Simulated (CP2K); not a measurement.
# SiH3 (silyl radical): UHF/STO-3G

What is the vertical ionisation energy of SiH3 (silyl radical) at UHF/STO-3G? 

The results are computed with CP2K 2026.2.

1 further run of the same task is left out (it didn't finish).

### Step 1. Starting point

SiH3: 4 atoms, total charge 0, spin state doublet. As SMILES, `[SiH3]`. The coordinates come from a PBE0-D4/def2-TZVP relaxation.

Bond lengths: Si1–H2 1.486 Å, Si1–H3 1.486 Å, Si1–H4 1.486 Å. Angles: H2–Si1–H3 111.2°, H2–Si1–H4 111.2°, H3–Si1–H4 111.2°.

### Step 2. The energy at UHF/STO-3G

gas.inp reads:

```
&GLOBAL
  PROJECT gas
  RUN_TYPE ENERGY
  PRINT_LEVEL MEDIUM
&END GLOBAL

&FORCE_EVAL
  METHOD QS
  &DFT
    BASIS_SET_FILE_NAME ./sto_3g.basis
    POTENTIAL_FILE_NAME POTENTIAL
    MULTIPLICITY 2
    UKS T
    &QS
      METHOD GAPW
      EPS_DEFAULT 1.0E-10
    &END QS
    &MGRID
      CUTOFF 280
      REL_CUTOFF 50
      NGRIDS 4
    &END MGRID
    &POISSON
      PERIODIC NONE
      POISSON_SOLVER MULTIPOLE
    &END POISSON
    &SCF
      SCF_GUESS ATOMIC
      EPS_SCF 1.0E-07
      MAX_SCF 100
      ADDED_MOS 10
      &DIAGONALIZATION
        ALGORITHM STANDARD
      &END DIAGONALIZATION
      &MIXING
        METHOD DIRECT_P_MIXING
        ALPHA 0.4
      &END MIXING
    &END SCF
    &XC
      &XC_FUNCTIONAL NONE
      &END XC_FUNCTIONAL
      &HF
        FRACTION 1
        &SCREENING
          EPS_SCHWARZ 1.0E-10
        &END SCREENING
        &MEMORY
          MAX_MEMORY 1050
        &END MEMORY
      &END HF
    &END XC
    &PRINT
      &MOMENTS
        PERIODIC F
        REFERENCE COM
        MAX_MOMENT 1
      &END MOMENTS
      &MO ON
        ENERGIES T
        OCCUPATION_NUMBERS T
        NDIGITS 6
        &EACH
          QS_SCF 0
        &END EACH
        ADD_LAST NUMERIC
      &END MO
      &LOWDIN ON
      &END LOWDIN
      &HIRSHFELD OFF
      &END HIRSHFELD
    &END PRINT
  &END DFT
  &SUBSYS
    &CELL
      ABC 8.2 9.2 9.1
      PERIODIC NONE
    &END CELL
    &COORD
      Si     4.428650     4.892300     4.334015
      H      4.694020     5.584500     5.621945
      H      3.910830     3.517550     4.558175
      H      3.505980     5.682450     3.478055
    &END COORD
    &KIND Si
      BASIS_SET STO-3G
      POTENTIAL ALL
      LEBEDEV_GRID 194
      RADIAL_GRID 100
    &END KIND
    &KIND H
      BASIS_SET STO-3G
      POTENTIAL ALL
      LEBEDEV_GRID 194
      RADIAL_GRID 100
    &END KIND
  &END SUBSYS
&END FORCE_EVAL
```

Command:

```console
$ OMP_NUM_THREADS=1 cp2k.psmp -i gas.inp > gas.out 2>&1
```

What it wrote:

```text
CP2K| version string:                                       CP2K version 2026.2
[...]
 GLOBAL| Method name                                                        CP2K
[...]
 GLOBAL| Run type                                                         ENERGY
[...]
 *** WARNING in qs_environment.F:2191 :: More ADDED_MOs requested for beta ***
 *** spin than available.                                                  ***
 *** WARNING in qs_environment.F:2210 :: More added MOs requested than     ***
 *** available. The full set of unoccupied MOs will be used. Use           ***
 *** 'ADDED_MOS -1' to always use all available MOs and to get rid of this ***
[...]
 DFT| Spin unrestricted (spin-polarized) Kohn-Sham calculation               UKS
 DFT| Multiplicity                                                             2
[...]
 DFT| Charge                                                                   0
[...]
 QS| Method:                                                                GAPW
[...]
 QS| Density cutoff [a.u.]:                                                140.0
[...]
 QS| Relative density cutoff [a.u.]:                                        25.0
[...]
                             - Atoms:                                          4
[...]
                             - Spherical basis functions:                     12
[...]
 Number of electrons:                                                          9
[...]
     1 P_Mix/Diag. 0.40E+00    0.3     0.51811550      -286.6161922410 -2.87E+02
[...]
    16 DIIS/Diag.  0.28E-07    0.2     0.00000004      -287.2714034681 -1.71E-13
  *** SCF run converged in    16 steps ***
[...]
  Overlap energy of the core charge distribution:               0.00000009330272
  Self energy of the core charge distribution:               -129.89182912133572
  Core Hamiltonian energy:                                   -155.63281146410841
  Hartree energy:                                              25.77405262498011
  Exchange-correlation energy:                                  0.00000000000000
  Hartree-Fock Exchange energy:                               -21.55320255073679
[...]
  Ideal and single determinant S**2 :                    0.750000       0.752460
[...]
                     Mulliken Population Analysis
 #  Atom  Element  Kind  Atomic population (alpha,beta) Net charge  Spin moment
       1     Si       1         7.277023     6.236907     0.486070     1.040117
       2     H        2         0.574411     0.587735    -0.162146    -0.013323
       3     H        2         0.574291     0.587664    -0.161955    -0.013372
       4     H        2         0.574274     0.587695    -0.161969    -0.013421
 # Total charge and spin        9.000000     8.000000     0.000000     1.000000
[...]
  Dipole moment [Debye]
    X=  0.5339774E+00 Y= -0.4927370E-01 Z= -0.2995072E+00  Total=      0.6142185
 ENERGY| Total FORCE_EVAL ( QS ) energy [hartree]           -287.271403468108133
[...]
```

Run time: 3.9 s. Hardware: 1 thread of Arm Neoverse V2, shared host; peak memory 0.43 GiB.

### Step 3. The singlet cation, same level

job.inp reads:

```
&GLOBAL
  PROJECT_NAME job
  RUN_TYPE ENERGY
  PRINT_LEVEL MEDIUM
&END GLOBAL

&FORCE_EVAL
  METHOD QUICKSTEP
  &DFT
    BASIS_SET_FILE_NAME ./sto_3g.basis
    POTENTIAL_FILE_NAME POTENTIAL
    CHARGE 1
    &QS
      METHOD GAPW
      EPS_DEFAULT 1.0E-10
    &END QS
    # real-space grids
    &MGRID
      CUTOFF 280
      REL_CUTOFF 50
      NGRIDS 4
    &END MGRID
    &POISSON
      PERIODIC NONE
      POISSON_SOLVER MULTIPOLE
    &END POISSON
    &SCF
      SCF_GUESS ATOMIC
      EPS_SCF 1.0E-07
      MAX_SCF 100
      ADDED_MOS 10
      &DIAGONALIZATION
        ALGORITHM STANDARD
      &END DIAGONALIZATION
      &MIXING
        METHOD DIRECT_P_MIXING
        ALPHA 0.4
      &END MIXING
    &END SCF
    # exchange and correlation
    &XC
      &XC_FUNCTIONAL NONE
      &END XC_FUNCTIONAL
      # exact exchange
      &HF
        FRACTION 1
        &SCREENING
          EPS_SCHWARZ 1.0E-10
        &END SCREENING
        &MEMORY
          MAX_MEMORY 1050
        &END MEMORY
      &END HF
    &END XC
    &PRINT
      &MOMENTS
        PERIODIC F
        REFERENCE COM
        MAX_MOMENT 1
      &END MOMENTS
      &MO ON
        ENERGIES T
        OCCUPATION_NUMBERS T
        NDIGITS 6
        &EACH
          QS_SCF 0
        &END EACH
        ADD_LAST NUMERIC
      &END MO
      &LOWDIN ON
      &END LOWDIN
      &HIRSHFELD OFF
      &END HIRSHFELD
    &END PRINT
  &END DFT
  &SUBSYS
    # vacuum box
    &CELL
      ABC 8.2 9.2 9.1
      PERIODIC NONE
    &END CELL
    &COORD
      UNIT bohr
      Si     0.5551637    -0.0508336    -0.3099718
      H      1.0566404     1.2572348     2.1238632
      H     -0.4233742    -2.6487346     0.1136292
      H     -1.1884299     1.4423335    -1.9275017
    &END COORD
    &TOPOLOGY
      &CENTER_COORDINATES
      &END CENTER_COORDINATES
    &END TOPOLOGY
    &KIND Si
      BASIS_SET STO-3G
      POTENTIAL ALL
      LEBEDEV_GRID 194
      RADIAL_GRID 100
    &END KIND
    &KIND H
      BASIS_SET STO-3G
      POTENTIAL ALL
      LEBEDEV_GRID 194
      RADIAL_GRID 100
    &END KIND
  &END SUBSYS
&END FORCE_EVAL
```

Command:

```console
$ OMP_NUM_THREADS=1 cp2k.psmp -i job.inp -o job.out
```

What it wrote:

```text
CP2K| version string:                                       CP2K version 2026.2
[...]
 GLOBAL| Method name                                                        CP2K
[...]
 GLOBAL| Run type                                                         ENERGY
[...]
 *** WARNING in qs_environment.F:2210 :: More added MOs requested than     ***
 *** available. The full set of unoccupied MOs will be used. Use           ***
 *** 'ADDED_MOS -1' to always use all available MOs and to get rid of this ***
[...]
 DFT| Spin restricted Kohn-Sham (RKS) calculation                            RKS
 DFT| Multiplicity                                                             1
[...]
 DFT| Charge                                                                   1
[...]
 QS| Method:                                                                GAPW
[...]
 QS| Density cutoff [a.u.]:                                                140.0
[...]
 QS| Relative density cutoff [a.u.]:                                        25.0
[...]
                             - Atoms:                                          4
[...]
                             - Spherical basis functions:                     12
[...]
 Number of electrons:                                                         16
[...]
     1 P_Mix/Diag. 0.40E+00    0.2     0.74065640      -275.9863101070 -2.76E+02
[...]
    15 DIIS/Diag.  0.10E-06    0.1     0.00000007      -287.0508687798 -1.59E-12
  *** SCF run converged in    15 steps ***
[...]
  Overlap energy of the core charge distribution:               0.00000009330275
  Self energy of the core charge distribution:               -129.89182912133572
  Core Hamiltonian energy:                                   -156.41365128991546
  Hartree energy:                                              26.53972644630421
  Exchange-correlation energy:                                  0.00000000000000
  Hartree-Fock Exchange energy:                               -21.12529987333128
[...]
                     Mulliken Population Analysis
 #  Atom  Element  Kind  Atomic population                           Net charge
       1     Si       1         13.032122                              0.967878
       2     H        2          0.989012                              0.010988
       3     H        2          0.989050                              0.010950
       4     H        2          0.989816                              0.010184
 # Total charge                             16.000000                  1.000000
[...]
  Dipole moment [Debye]
    X=  0.9774999E+00 Y= -0.9057656E-01 Z= -0.5433082E+00  Total=      1.1220045
 ENERGY| Total FORCE_EVAL ( QS ) energy [hartree]           -287.050868779809434
[...]
```

Run time: 2.5 s. Hardware: 1 thread of Arm Neoverse V2, shared host; peak memory 0.42 GiB.

### Step 4. Results

At UHF/STO-3G:

| quantity | value |
| --- | --- |
| doublet SiH3: total energy | -287.27140 Eh |
| doublet SiH3: dipole moment | 0.61 D |
| doublet SiH3: HOMO energy (highest over α and β) | -6.60 eV |
| doublet SiH3: LUMO energy (lowest over α and β) | 6.64 eV |
| doublet SiH3: ⟨S²⟩ | 0.752 |
| singlet cation: total energy | -287.05087 Eh |
| singlet cation: HOMO energy | -19.82 eV |
| singlet cation: LUMO energy | -5.34 eV |
| singlet cation: HOMO–LUMO gap | 14.48 eV |
| vertical ionisation energy (to the singlet cation) | 6.001 eV |

In words: Removing an electron at fixed nuclei costs 6.00 eV (138 kcal/mol). In a minimal basis such a difference can be off by several eV, whatever the method.
